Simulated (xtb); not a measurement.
**C2H5FOS (SMILES CC(F)[SH]=O) at GFN0-xTB**

Aim: the vertical singlet–triplet gap of C2H5FOS at GFN0-xTB, from 2 runs. 

The calculation is run with xtb 6.7.1.

17 further runs of the same task are left out: 17 set aside as unsound or not needed.

### Step 1. The system as given

C2H5FOS has 10 atoms, charge 0, and is taken as a singlet. SMILES: `CC(F)[SH]=O`. The coordinates come from a GFN2-xTB relaxation. This is one conformer, not always the lowest.

Bond lengths: C1–C2 1.510 Å, C2–F3 1.369 Å, C2–S4 1.894 Å, S4–O5 1.459 Å, C1–H6 1.088 Å, C1–H7 1.088 Å, C1–H8 1.087 Å, C2–H9 1.095 Å, S4–H10 1.416 Å. Some angles: C1–C2–F3 111.6°, C1–C2–S4 109.2°, F3–C2–S4 107.5°, C2–S4–O5 104.4°, C1–C2–H9 113.0°, F3–C2–H9 107.9°, S4–C2–H9 107.5°, C2–C1–H6 109.9°, C2–C1–H7 110.8°, C2–C1–H8 108.7°.

### Step 2. Energy and forces at GFN0-xTB

Input file geom.xyz:

```xyz
10

C     -0.872780    -0.905100     0.170100
C      0.450360    -0.181670     0.244330
F      1.494450    -1.007970    -0.075730
S      0.449910     1.244000    -1.002650
O     -0.360430     2.279950    -0.370570
H     -0.988490    -1.366880    -0.808130
H     -0.934820    -1.677840     0.933460
H     -1.672520    -0.185060     0.324230
H      0.649440     0.244740     1.232680
H      1.784880     1.555830    -0.647720
```

The run is started by

```sh
$ xtb geom.xyz --grad --json --gfn0 -P 1 > geom.out
```

Log:

```text
* xtb version 6.7.1
[...]
[WARNING] Please study the warnings concerning your input carefully
-1- prog_main_parseArguments: The use of '--gfn0' is discouraged, please use '--gfn 0' next time
########################################################################
[...]
          :  # basis functions                  36          :
[...]
          :  # electrons                        32          :
[...]
 Zeroth order Hamiltonian       ...        0 min,  0.000 sec ( 12.357%)
[...]
         ::                     SUMMARY                     ::
         :::::::::::::::::::::::::::::::::::::::::::::::::::::
         :: total energy             -17.364490107150 Eh    ::
         :: gradient norm              0.045933837890 Eh/a0 ::
         :: HOMO-LUMO gap              4.999756988458 eV    ::
         ::.................................................::
         :: H0 energy                -17.404596047712 Eh    ::
         :: repulsion energy           0.128537415263 Eh    ::
         :: electrostat energy        -0.073241421242 Eh    ::
         :: -> Gsolv                   0.000000000000 Eh    ::
         ::    -> Gsasa                0.000000000000 Eh    ::
         ::    -> Gshift               0.000000000000 Eh    ::
         :: dispersion energy         -0.002431620543 Eh    ::
         :: short-range corr.         -0.012758432916 Eh    ::
         :: add. restraining           0.000000000000 Eh    ::
         :: total charge              -0.000000000000 e     ::
         :::::::::::::::::::::::::::::::::::::::::::::::::::::
[...]
        16        2.0000           -0.3980677             -10.8320 (HOMO)
        17                         -0.2143300              -5.8322 (LUMO)
[...]
     #   Z          covCN         q      C6AA      α(0)
     1   6 C        3.780    -0.441    33.939     8.400
     2   6 C        3.642     0.166    20.362     6.558
     3   9 F        0.798    -0.237    11.668     3.935
     4  16 S        2.774     0.333   125.896    18.918
     5   8 O        0.860    -0.491    23.505     6.505
     6   1 H        0.925     0.173     1.247     1.746
     7   1 H        0.925     0.173     1.244     1.744
     8   1 H        0.925     0.184     1.183     1.701
     9   1 H        0.924     0.084     1.943     2.180
    10   1 H        0.913     0.056     2.252     2.347
[...]
     #   Z sym  total        # sym  WBO       # sym  WBO       # sym  WBO
 ---------------------------------------------------------------------------
     1   6 C    3.979 --     2 C    1.017     7 H    0.978     6 H    0.978
                             8 H    0.977
     2   6 C    3.864 --     1 C    1.017     9 H    0.967     4 S    0.907
                             3 F    0.898
     3   9 F    0.996 --     2 C    0.898
     4  16 S    3.628 --     5 O    1.751    10 H    0.924     2 C    0.907
     5   8 O    1.899 --     4 S    1.751
     6   1 H    0.983 --     1 C    0.978
     7   1 H    0.985 --     1 C    0.978
     8   1 H    0.980 --     1 C    0.977
     9   1 H    1.005 --     2 C    0.967
    10   1 H    0.990 --     4 S    0.924
 ---------------------------------------------------------------------------
[...]
          | TOTAL ENERGY              -17.364490107150 Eh   |
          | GRADIENT NORM               0.045933837890 Eh/α |
          | HOMO-LUMO GAP               4.999756988458 eV   |
           -------------------------------------------------
[...]
```

Standard error:

```text
normal termination of xtb
```

Wall time 0.038 s (1 thread of Intel Xeon Platinum 8559C (Emerald Rapids), shared host).

### Step 3. The triplet, same level

Input file xtb.inp:

```
$chrg 0
$spin 2
$end
```

Input file geom.xyz:

```xyz
10

C     -0.87278000    -0.90510000     0.17010000
C      0.45036000    -0.18167000     0.24433000
F      1.49445000    -1.00797000    -0.07573000
S      0.44991000     1.24400000    -1.00265000
O     -0.36043000     2.27995000    -0.37057000
H     -0.98849000    -1.36688000    -0.80813000
H     -0.93482000    -1.67784000     0.93346000
H     -1.67252000    -0.18506000     0.32423000
H      0.64944000     0.24474000     1.23268000
H      1.78488000     1.55583000    -0.64772000
```

The run is started by

```sh
$ xtb geom.xyz --grad --json --input xtb.inp --gfn 0 > run.log 2> xtb.err
```

Log:

```text
* xtb version 6.7.1
[...]
          :  # basis functions                  36          :
[...]
          :  # electrons                        32          :
[...]
 Zeroth order Hamiltonian       ...        0 min,  0.000 sec ( 11.013%)
[...]
         ::                     SUMMARY                     ::
         :::::::::::::::::::::::::::::::::::::::::::::::::::::
         :: total energy             -17.180752455741 Eh    ::
         :: gradient norm              0.124724374360 Eh/a0 ::
         :: HOMO-LUMO gap              0.568969586388 eV    ::
         ::.................................................::
         :: H0 energy                -17.220858396303 Eh    ::
         :: repulsion energy           0.128537415263 Eh    ::
         :: electrostat energy        -0.073241421242 Eh    ::
         :: -> Gsolv                   0.000000000000 Eh    ::
         ::    -> Gsasa                0.000000000000 Eh    ::
         ::    -> Gshift               0.000000000000 Eh    ::
         :: dispersion energy         -0.002431620543 Eh    ::
         :: short-range corr.         -0.012758432916 Eh    ::
         :: add. restraining           0.000000000000 Eh    ::
         :: total charge              -0.000000000000 e     ::
         :::::::::::::::::::::::::::::::::::::::::::::::::::::
[...]
        17        1.0000           -0.2143300              -5.8322 (HOMO)
        18        0.0000           -0.1934207              -5.2632 (LUMO)
[...]
     #   Z          covCN         q      C6AA      α(0)
     1   6 C        3.780    -0.441    33.939     8.400
     2   6 C        3.642     0.166    20.362     6.558
     3   9 F        0.798    -0.237    11.668     3.935
     4  16 S        2.774     0.333   125.896    18.918
     5   8 O        0.860    -0.491    23.505     6.505
     6   1 H        0.925     0.173     1.247     1.746
     7   1 H        0.925     0.173     1.244     1.744
     8   1 H        0.925     0.184     1.183     1.701
     9   1 H        0.924     0.084     1.943     2.180
    10   1 H        0.913     0.056     2.252     2.347
[...]
     #   Z sym  total        # sym  WBO       # sym  WBO       # sym  WBO
 ---------------------------------------------------------------------------
     1   6 C    3.980 --     2 C    1.020     8 H    0.974     6 H    0.973
                             7 H    0.971
     2   6 C    3.774 --     1 C    1.020     3 F    0.984     9 H    0.956
                             4 S    0.676
     3   9 F    1.241 --     2 C    0.984     5 O    0.115
     4  16 S    3.507 --     5 O    1.837    10 H    0.870     2 C    0.676
     5   8 O    2.100 --     4 S    1.837     3 F    0.115
     6   1 H    0.999 --     1 C    0.973
     7   1 H    0.990 --     1 C    0.971
     8   1 H    0.989 --     1 C    0.974
     9   1 H    1.008 --     2 C    0.956
    10   1 H    1.001 --     4 S    0.870
 ---------------------------------------------------------------------------
[...]
          | TOTAL ENERGY              -17.180752455741 Eh   |
          | GRADIENT NORM               0.124724374360 Eh/α |
          | HOMO-LUMO GAP               0.568969586388 eV   |
           -------------------------------------------------
[...]
```

Standard error:

```text
normal termination of xtb
```

Wall time 0.038 s (1 thread of Intel Xeon Platinum 8559C (Emerald Rapids), shared host).

### Step 4. Outcome

Level: GFN0-xTB.

```
                                        quantity         value
                           singlet: total energy  -17.36449 Eh
                          singlet: dipole moment        1.89 D
                            singlet: HOMO energy     -10.83 eV
                            singlet: LUMO energy      -5.83 eV
                          singlet: HOMO–LUMO gap       5.00 eV
                      singlet: dispersion energy  -6.38 kJ/mol
               singlet: largest force on an atom    1.705 eV/Å
         singlet: mean polarisability (D4 model)    54.0 bohr³
                           triplet: total energy  -17.18075 Eh
                          triplet: dipole moment        3.03 D
            triplet: HOMO energy (partly filled)      -5.83 eV
                            triplet: LUMO energy      -5.26 eV
                      triplet: dispersion energy  -6.38 kJ/mol
               triplet: largest force on an atom    4.925 eV/Å
         triplet: mean polarisability (D4 model)    54.0 bohr³
vertical energy of the triplet above the singlet      5.000 eV
```

What this shows: The method runs without spin polarisation, so open shells lack the exchange term that lowers high spin: such gaps come out too high and can have the wrong sign. The largest force (singlet) is 1.70 eV/Å: the shape isn't a stationary point for this species at this level. At this shape the triplet lies 5.00 eV (115 kcal/mol) above the singlet.
